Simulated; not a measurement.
**SC-NEVPT2(2,2)/6-31G run of AlNH3Cl (SMILES [NH2][AlH][Cl])**

What is the vertical singlet–triplet gap of AlNH3Cl at SC-NEVPT2(2,2)/6-31G? 

The results are computed with an electronic-structure code.

## Step 1: The structure to begin with

The species is AlNH3Cl (6 atoms), meant as a singlet with charge 0. SMILES: `[NH2][AlH][Cl]`. The shape is that of a PBE0-D4/def2-TZVP optimisation. This is one conformer, not always the lowest.

Bond lengths: N1–Al2 1.756 Å, Al2–Cl3 2.098 Å, N1–H4 1.007 Å, N1–H5 1.007 Å, Al2–H6 1.570 Å. Angles: N1–Al2–Cl3 117.5°, N1–Al2–H6 121.9°, Cl3–Al2–H6 120.6°, Al2–N1–H4 124.3°, Al2–N1–H5 125.0°, H4–N1–H5 110.7°.

## Step 2: Energy and gradient at SC-NEVPT2(2,2)/6-31G

File job.yaml:

```yaml
crystal:
  periodic: [false, false, false]
  atoms:
    - symbol: N
      position_ang: [-0.631100, 0.250900, -0.718800]
    - symbol: Al
      position_ang: [0.477600, -0.073800, 0.603600]
    - symbol: Cl
      position_ang: [1.413500, -1.951500, 0.645600]
    - symbol: H
      position_ang: [-1.134300, 1.115000, -0.838800]
    - symbol: H
      position_ang: [-0.852600, -0.395100, -1.458900]
    - symbol: H
      position_ang: [0.769000, 0.990400, 1.721000]
basis:
  gaussian: {orbitals: 6-31G}
output: {forces: true, orbitals: {seedname: orbitals}}
hamiltonian: {pseudopotentials: {relativity: none}}
correlation:
  method: sc_nevpt2
  active_space: {window: {electrons: 2, orbitals: 2}, shells: [{species: Cl, l: p, shell: 3}, {species: N, l: p, shell: 2}], fixed_orbitals: true}
  frozen_orbitals: {Al: 5, Cl: 5, H: 0, "N": 1}
```

Command:

```console
$ dft run job.yaml --threads 1 --pin off --max-ram 2610MiB --events-out events.jsonl --progress --plain --runs-dir runs
```

Standard output:

```text
Warning: RAYON_NUM_THREADS=1 ignored (pool sized by the plan → 1); use --threads N
Functional definition: HF
  name "HF"
  exchange = exact_x
  correlation = 0
506 factors; integrals over basis functions are off by at most 2.4e-4 eV
mean field evaluation 1: about -20613.6914 eV, gradient 3.1e1 eV
mean field evaluation 2: about -20613.6946 eV, gradient 3.1e1 eV
mean field evaluation 4: about -20615.9847 eV, gradient 1.8e0 eV
mean field evaluation 8: about -20615.9981 eV, gradient 7.3e-5 eV
mean field -20615.99810415 eV, -757.6239563019 hartree, gradient 2.3e-6 eV, S^2 0.000000; 0 other end points of the search recorded, 0 dependent functions left out
reference -20615.99810415 eV, -757.6239563019 hartree; 20, 20 occupied and 21, 21 virtual orbitals, 506 factors
state -20615.99816252 eV, -757.6239584472 hartree
state -20615.99816252 eV, -757.6239584472 hartree; corrected -20620.99575742 eV, -757.8076166724 hartree
the calculation of the forces begins
Total energy: -20620.99575742 eV, -757.8076166724 hartree
Atom 0 at    -0.631100     0.250900    -0.718800 Å, force    -0.292576     0.072199    -0.357151 eV/Å
Atom 1 at     0.477600    -0.073800     0.603600 Å, force    -0.399123     1.454408     0.419387 eV/Å
Atom 2 at     1.413500    -1.951500     0.645600 Å, force     0.898349    -1.795140     0.045303 eV/Å
Atom 3 at    -1.134300     1.115000    -0.838800 Å, force    -0.185717     0.319049    -0.044453 eV/Å
Atom 4 at    -0.852600    -0.395100    -1.458900 Å, force    -0.096473    -0.245368    -0.298626 eV/Å
Atom 5 at     0.769000     0.990400     1.721000 Å, force     0.075539     0.194851     0.235540 eV/Å
Dipole moment:    -0.395769     0.477576    -0.229529 e Å
```

It took 0.82 s on 1 thread of Arm Neoverse V2, shared host; peak memory 0.1 GiB.

## Step 3: The triplet at the same level

Edit job.yaml of step 2 so:

```diff
@@ -17,3 +17,3 @@
   gaussian: {orbitals: 6-31G}
-output: {forces: true, orbitals: {seedname: orbitals}}
+magnetization: {spin_polarized: false, initial_magnetization: 2}
 hamiltonian: {pseudopotentials: {relativity: none}}
@@ -23 +23,2 @@
   frozen_orbitals: {Al: 5, Cl: 5, H: 0, "N": 1}
+output: {forces: true, orbitals: {seedname: orbitals}}
```

Command:

```console
$ dft run job.yaml --threads 1 --pin off --max-ram 2610MiB --events-out events.jsonl --progress --plain --runs-dir runs
```

Standard output:

```text
Warning: RAYON_NUM_THREADS=1 ignored (pool sized by the plan → 1); use --threads N
[... 4 set-up lines as earlier in the session ...]
506 factors; integrals over basis functions are off by at most 2.4e-4 eV
mean field evaluation 1: about -20608.9838 eV, gradient 1.5e1 eV
mean field evaluation 2: about -20608.9881 eV, gradient 1.5e1 eV
mean field evaluation 4: about -20610.1036 eV, gradient 3.2e0 eV
mean field evaluation 8: about -20610.2909 eV, gradient 2.1e-1 eV
mean field evaluation 16: about -20610.6902 eV, gradient 5.2e0 eV
mean field evaluation 32: about -20610.8760 eV, gradient 8.3e-1 eV
mean field evaluation 64: about -20610.0990 eV, gradient 3.2e0 eV
mean field -20610.96004945 eV, -757.4388112067 hartree, gradient 2.1e-6 eV, S^2 2.000000; 5 other end points of the search recorded, 0 dependent functions left out
reference -20610.96004945 eV, -757.4388112067 hartree; 21, 19 occupied and 20, 22 virtual orbitals, 506 factors
state -20610.96004945 eV, -757.4388112067 hartree
state -20610.96004945 eV, -757.4388112067 hartree; corrected -20615.23111294 eV, -757.5957698949 hartree
the calculation of the forces begins
Total energy: -20615.23111294 eV, -757.5957698949 hartree
Atom 0 at    -0.631100     0.250900    -0.718800 Å, force    -3.270251     0.781654    -4.013806 eV/Å
Atom 1 at     0.477600    -0.073800     0.603600 Å, force     3.089796     1.053199     4.987282 eV/Å
Atom 2 at     1.413500    -1.951500     0.645600 Å, force     0.919111    -2.397925    -0.327194 eV/Å
Atom 3 at    -1.134300     1.115000    -0.838800 Å, force    -0.348560     0.731659     0.005310 eV/Å
Atom 4 at    -0.852600    -0.395100    -1.458900 Å, force    -0.159462    -0.581578    -0.611540 eV/Å
Atom 5 at     0.769000     0.990400     1.721000 Å, force    -0.230633     0.412992    -0.040052 eV/Å
Dipole moment:    -1.176948     0.665381    -1.187202 e Å
```

It took 1.9 s on 1 thread of Arm Neoverse V2, shared host; peak memory 0.12 GiB.

## Step 4: Summary of results

At SC-NEVPT2(2,2)/6-31G:

| quantity | value |
| --- | --- |
| singlet: total energy | -757.80762 Eh |
| singlet: dipole moment (correlated density) | 3.18 D |
| singlet: largest force on an atom | 2.008 eV/Å |
| triplet: total energy | -757.59577 Eh |
| triplet: dipole moment (correlated density) | 8.64 D |
| triplet: largest force on an atom | 5.961 eV/Å |
| vertical energy of the triplet above the singlet | 5.765 eV |

In words: At this shape the triplet lies 5.76 eV (556 kJ/mol) above the singlet. The largest force (singlet) is 2.01 eV/Å: the shape isn't a stationary point for this species at this level.
